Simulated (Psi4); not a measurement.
# CH2N2 (SMILES N#CN): DSD-PBEP86/def2-TZVP (density fitting for correlation)

What is the vertical singlet–triplet gap of CH2N2 at DSD-PBEP86/def2-TZVP (density fitting for correlation)? 

The calculation is run with Psi4 1.11.

## (1) The molecule

CH2N2: 5 atoms, total charge 0, spin state singlet. SMILES: `N#CN`. The coordinates come from a PBE0-D4/def2-TZVP relaxation.

Bond lengths: N1–C2 1.154 Å, C2–N3 1.335 Å, N3–H4 1.009 Å, N3–H5 1.009 Å. Angles: N1–C2–N3 177.4°, C2–N3–H4 115.2°, C2–N3–H5 115.2°, H4–N3–H5 113.6°.

## (2) The energy at DSD-PBEP86/def2-TZVP (density fitting for correlation)

Input file ch2n2.json:

```json
{
 "schema_name": "qcschema_input",
 "schema_version": 1,
 "molecule": {
  "schema_name": "qcschema_molecule",
  "schema_version": 2,
  "symbols": ["N", "C", "N", "H", "H"],
  "geometry": [0.84623826, -2.40093484, 2.5426454, 0.40957924, -0.98980075, 0.93796556, -0.01504222, 0.59307165, -0.98014425, -1.70075351, 0.38760173, -1.84558212, 0.45999713, 2.41006221, -0.65492238],
  "molecular_charge": 0,
  "molecular_multiplicity": 1,
  "fix_symmetry": "c1",
  "fix_com": true,
  "fix_orientation": true
 },
 "driver": "energy",
 "model": {
  "method": "dsd-pbep86",
  "basis": "def2-TZVP"
 },
 "keywords": {
  "puream": true,
  "e_convergence": 1e-09,
  "d_convergence": 1e-08,
  "scf_type": "pk",
  "dft_radial_points": 99,
  "dft_spherical_points": 590,
  "num_frozen_docc": 3
 }
}
```

Started as:

```console
$ psi4 --qcschema ch2n2.json -n 1 --memory 2200MB
```

stdout:

```text
[...]
  Running in c1 symmetry.
[...]
  Nuclear repulsion =   59.596520266627017
[...]
  Multiplicity = 1
[...]
  Nalpha       = 11
  Nbeta        = 11
[...]
    Number of basis functions: 105
[...]
   @RKS iter   1:  -148.16316747975208   -6.34134e-01   5.42073e-03 DIIS/ADIIS
[...]
   @RKS iter  11:  -148.30771378692407   -4.63558e-11   7.74279e-09 DIIS
[...]
    Orbital Energies [Eh]
    ---------------------
    Doubly Occupied:
       1A    -15.193406     2A    -15.121984     3A    -10.928313
       4A     -1.183903     5A     -1.092483     6A     -0.739679
       7A     -0.691547     8A     -0.526423     9A     -0.492684
      10A     -0.427399    11A     -0.374614
[...]
  @RKS Final Energy:  -148.30771378692407
   => Energetics <=
    Nuclear Repulsion Energy =             59.5965202666270173
    One-Electron Energy =                -318.1997345056153108
    Two-Electron Energy =                 115.9740069113120882
    DFT Exchange-Correlation Energy =      -5.6785064592478278
    Empirical Dispersion Energy =           0.0000000000000000
    VV10 Nonlocal Energy =                  0.0000000000000000
    Total Energy =                       -148.3077137869240687
[...]
 Multipole Moments:
 ------------------------------------------------------------------------------------
     Multipole            Electronic (a.u.)      Nuclear  (a.u.)        Total (a.u.)
 ------------------------------------------------------------------------------------
 L = 1.  Multiply by 2.5417464519 to convert [e a0] to [Debye]
 Dipole X            :         -7.6982844            7.0350913           -0.6631930
 Dipole Y            :         17.1554324          -15.7961829            1.3592495
 Dipole Z            :        -15.1701445           14.0647969           -1.1053476
 Magnitude           :                                                    1.8732799
[...]
```

The result, in JSON:

```text
{
 "driver": "energy",
 "model": {
  "method": "dsd-pbep86",
  "basis": "def2-TZVP"
 },
 "success": true,
 "return_result": -148.5944552053129,
 "properties": {
  "calcinfo_nbasis": 105,
  "calcinfo_nmo": 105,
  "calcinfo_nalpha": 11,
  "calcinfo_nbeta": 11,
  "calcinfo_natom": 5,
  "nuclear_repulsion_energy": 59.59652026662702,
  "return_energy": -148.5944552053129,
  "scf_one_electron_energy": -318.1997345056153,
  "scf_two_electron_energy": 115.97400691131209,
  "scf_xc_energy": -5.678506459247828,
  "scf_dipole_moment": [-0.6631930423948091, 1.3592495340419397, -1.1053476015760122],
  "scf_total_energy": -148.30771378692407,
  "scf_iterations": 11
 }
}
```

Wall time 17 s (1 thread of Intel Xeon Platinum 8259CL at 2.50GHz (Skylake/Cascade Lake), shared host); peak memory 0.82 GiB.

## (3) The triplet, same level

Input file input.json:

```json
{
 "schema_name": "qcschema_input",
 "schema_version": 1,
 "molecule": {
  "schema_name": "qcschema_molecule",
  "schema_version": 2,
  "symbols": ["N", "C", "N", "H", "H"],
  "geometry": [0.84623826, -2.40093484, 2.5426454, 0.40957924, -0.98980075, 0.93796556, -0.01504222, 0.59307165, -0.98014425, -1.70075351, 0.38760173, -1.84558212, 0.45999713, 2.41006221, -0.65492238],
  "molecular_charge": 0,
  "molecular_multiplicity": 3,
  "fix_symmetry": "c1"
 },
 "driver": "energy",
 "model": {
  "method": "dsd-pbep86",
  "basis": "def2-TZVP"
 },
 "keywords": {
  "reference": "uks",
  "puream": true,
  "e_convergence": 1e-09,
  "d_convergence": 1e-08,
  "scf_type": "pk",
  "dft_radial_points": 99,
  "dft_spherical_points": 590,
  "num_frozen_docc": 3,
  "maxiter": 100
 }
}
```

Started as:

```console
$ psi4 --qcschema input.json -n 1 --memory 2200MB
```

stdout:

```text
[...]
  Running in c1 symmetry.
[...]
  Nuclear repulsion =   59.596520266627017
[...]
  Multiplicity = 3
[...]
  Nalpha       = 12
  Nbeta        = 10
[...]
    Number of basis functions: 105
[...]
   @UKS iter   1:  -147.91518095355710   -3.86148e-01   5.05049e-03 ADIIS/DIIS
[...]
   @UKS iter  23:  -148.08473222180476    3.28555e-11   8.50492e-09 DIIS
[...]
   @S^2 Observed:                2.023531313E+00
[...]
    Orbital Energies [Eh]
    ---------------------
    Alpha Occupied:
       1A    -15.230314     2A    -15.130369     3A    -10.906916
       4A     -1.207737     5A     -1.141393     6A     -0.755682
       7A     -0.709436     8A     -0.565183     9A     -0.525273
      10A     -0.512056    11A     -0.440401    12A     -0.149604
    Alpha Virtual:
      13A      0.059896    14A      0.133957    15A      0.146165
      16A      0.176382    17A      0.271739    18A      0.288580
      19A      0.313635    20A      0.338379    21A      0.418709
      22A      0.433422    23A      0.452465    24A      0.475562
      25A      0.540364    26A      0.548892    27A      0.573499
[...]
  @UKS Final Energy:  -148.08473222180476
   => Energetics <=
    Nuclear Repulsion Energy =             59.5965202666270173
    One-Electron Energy =                -317.8423068531350282
    Two-Electron Energy =                 115.8485832907620363
    DFT Exchange-Correlation Energy =      -5.6875289260587731
    Empirical Dispersion Energy =           0.0000000000000000
    VV10 Nonlocal Energy =                  0.0000000000000000
    Total Energy =                       -148.0847322218047566
[...]
 Multipole Moments:
 ------------------------------------------------------------------------------------
     Multipole            Electronic (a.u.)      Nuclear  (a.u.)        Total (a.u.)
 ------------------------------------------------------------------------------------
 L = 1.  Multiply by 2.5417464519 to convert [e a0] to [Debye]
 Dipole X            :          0.3878005           -0.9770188           -0.5892183
 Dipole Y            :         -0.9378308            2.1997462            1.2619154
 Dipole Z            :          0.8892599           -1.9634884           -1.0742285
 Magnitude           :                                                    1.7588563
[...]
```

The result, in JSON:

```text
{
 "driver": "energy",
 "model": {
  "method": "dsd-pbep86",
  "basis": "def2-TZVP"
 },
 "success": true,
 "return_result": -148.34537528956528,
 "properties": {
  "calcinfo_nbasis": 105,
  "calcinfo_nmo": 105,
  "calcinfo_nalpha": 12,
  "calcinfo_nbeta": 10,
  "calcinfo_natom": 5,
  "nuclear_repulsion_energy": 59.59652026662702,
  "return_energy": -148.34537528956528,
  "scf_one_electron_energy": -317.842306853135,
  "scf_two_electron_energy": 115.84858329076204,
  "scf_xc_energy": -5.687528926058773,
  "scf_dipole_moment": [-0.5892183052751425, 1.2619153818878666, -1.074228494495289],
  "scf_total_energy": -148.08473222180476,
  "scf_iterations": 23
 }
}
```

It took 42 s on 1 thread of Intel Xeon Platinum 8259CL at 2.50GHz (Skylake/Cascade Lake), shared host; peak memory 0.82 GiB.

## (4) Results

Level: DSD-PBEP86/def2-TZVP (density fitting for correlation), 3 core orbitals frozen.

| quantity | value |
| --- | --- |
| singlet: total energy | -148.59446 Eh |
| singlet: HOMO energy (SCF part's orbitals) | -10.19 eV |
| singlet: LUMO energy (SCF part's orbitals) | 1.74 eV |
| singlet: HOMO–LUMO gap (SCF part's orbitals) | 11.94 eV |
| triplet: total energy | -148.34538 Eh |
| triplet: HOMO energy (SCF part's orbitals) (highest over α and β) | -4.07 eV |
| triplet: LUMO energy (SCF part's orbitals) (lowest over α and β) | -2.13 eV |
| triplet: ⟨S²⟩ | 2.024 |
| vertical energy of the triplet above the singlet | 6.778 eV |

**Reading.** At this shape the triplet lies 6.78 eV (654 kJ/mol) above the singlet.
